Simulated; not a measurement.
Born–Oppenheimer molecular dynamics of C$_{2}$H$_{7}$B (10 atoms, charge 0, multiplicity 1). It goes on from the last frame of an earlier run, with new velocities.

These are results of an electronic-structure code, RKS PBE0-D4/def2-SVPD, not measurements.

```
ensemble                      : NVE (velocity Verlet)
time step                     : 0.5 fs
steps asked                   : 150
starting velocities drawn for : 1000 K
masses                        : H 10 u
seed                          : 651442
```

First frame:

```xyz
10
Properties=species:S:1:pos:R:3
B -0.062 -0.052 0.037
C 0.008 0.085 1.589
H -0.569 0.985 1.921
H -0.495 -0.791 2.058
H 1.053 0.149 1.924
H 0.995 0.124 -0.565
C -1.388 -0.085 -0.789
H -1.291 -0.904 -1.547
H -2.336 -0.254 -0.248
H -1.407 0.943 -1.260
```

What does the run give?

The run went to its last step.

```
steps done                                               : 150
time covered                                             : 75 fs
mean temperature over the second half                    : 619 K
spread of the potential energy over the second half      : 14.8 meV per atom
mean potential energy of the second half above the start : 39.5 meV per atom
```

The conserved energy stayed within 0.14 meV per atom of its start (net change 0.11 meV per atom), so the integration is sound. A run of 0.075 ps of so small a system gives no equilibrium averages.

What happens to the structure?

The same pairs are bonded in the first frame and the last. Pairs count as bonded within 1.25 times the sum of covalent radii (0.12 Å more for H–H). Another seed would give other details.

How do temperature and energy run in time?


| time (fs) | T (K) | potential energy less start (eV) | conserved less start (meV/atom) |
| --- | --- | --- | --- |
| 0 | 1000 | 0.000 | 0.00 |
| 6 | 417 | 0.604 | 0.13 |
| 12 | 508 | 0.510 | 0.07 |
| 18 | 622 | 0.392 | 0.08 |
| 24 | 637 | 0.376 | 0.05 |
| 30 | 351 | 0.672 | 0.10 |
| 36 | 519 | 0.498 | 0.06 |
| 42 | 665 | 0.348 | 0.08 |
| 48 | 642 | 0.371 | 0.06 |
| 54 | 463 | 0.557 | 0.09 |
| 60 | 406 | 0.615 | 0.11 |
| 66 | 762 | 0.247 | 0.07 |
| 72 | 778 | 0.230 | 0.05 |

Time of the run: 4.4 min on 2 threads of Intel(R) Xeon(R) Platinum 8488C (Sapphire Rapids), with other jobs on the host, peak memory 0.23 GiB.
